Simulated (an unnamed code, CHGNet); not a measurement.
Volume per atom of tetradymite Sb2Te3 at several levels of theory

No measured value is used here.

| level (code) | value (Å³/atom) |
|---|---|
| CHGNet-r²SCAN (CHGNet) | ___ |
| LDA (unnamed code) | ___ |
| PBE (unnamed code) | 34.16 |
| PBE-D3(BJ) (unnamed code) | 31.48 |
| PBE-D4 (unnamed code) | 31.45 |
| rVV10 (unnamed code) | 34.16 |
| r²SCAN-D4 (unnamed code) | 33.05 |
| r²SCAN+rVV10 (unnamed code) | 32.80 |

Problem. Fill in the missing entries.

Solution. 
- CHGNet-r²SCAN (CHGNet), value (Å³/atom): 35.88
- LDA (unnamed code), value (Å³/atom): 30.72

LDA, PBE: the cell comes from a level without a dispersion term, which matters for the spacing of layers, chains or molecules. Cutoffs and k meshes differ between the levels. The unnamed code's density-functional and Hartree–Fock values are scalar-relativistic unless marked +SOC, with PAW data made under PBE.

Machine-learned potentials (CHGNet-r²SCAN) are trained on DFT data, which may include these solids.
